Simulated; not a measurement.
Reaction: CHOS+ (SMILES [OH+]=C=S) → CHOS+ (SMILES O=C=[SH+])
Each species at its own B3LYP-D3(BJ)/def2-TZVP minimum, one conformer.

Wanted: isomerisation energy (enthalpy at 298 K, B3LYP-D3(BJ) rigid-rotor harmonic-oscillator terms), in kcal/mol. Radicals and triplets start from unrestricted determinants; spin-orbit coupling is neglected. CBS(X,Y): correlation extrapolated as X^-3, Hartree-Fock from the larger set (Q,5: extrapolated as (X+1)exp(-9√X)). A bracket is a step between two methods taken in the basis named. Functionals run without relativity, which enters their misses. Double hybrids freeze cores in their MP2 part. 'core' is core correlation in cc-pwCVTZ (1s frozen past Ne), 'X2C' scalar relativity in cc-pVTZ-DK, both at CCSD(T).

CCSD(T)/CBS(cc-pV(Q+d)Z,cc-pV(5+d)Z) + [CCSDT(Q) - CCSD(T)]/cc-pV(T+d)Z + core + X2C gives -4.6 kcal/mol.

### Question
How far off this value is PBE/def2-TZVPD, in which direction, and which of these levels come nearer: B3LYP/def2-TZVPD, PBE0/def2-TZVPD, wB97M-V/def2-TZVPD, B2PLYP/def2-TZVPD, CCSD(T)/CBS(cc-pV(Q+d)Z,cc-pV(5+d)Z) + core + X2C?

### Answer
PBE gives -3.5 kcal/mol, 1.1 kcal/mol above it. Differences of the others: B3LYP/def2-TZVPD 0.7; PBE0/def2-TZVPD 0.8; wB97M-V/def2-TZVPD -0.3; B2PLYP/def2-TZVPD 0.5; CCSD(T)/CBS(cc-pV(Q+d)Z,cc-pV(5+d)Z) + core + X2C 0.0 kcal/mol. Nearer than PBE: B3LYP/def2-TZVPD, PBE0/def2-TZVPD, wB97M-V/def2-TZVPD, B2PLYP/def2-TZVPD, CCSD(T)/CBS(cc-pV(Q+d)Z,cc-pV(5+d)Z) + core + X2C.
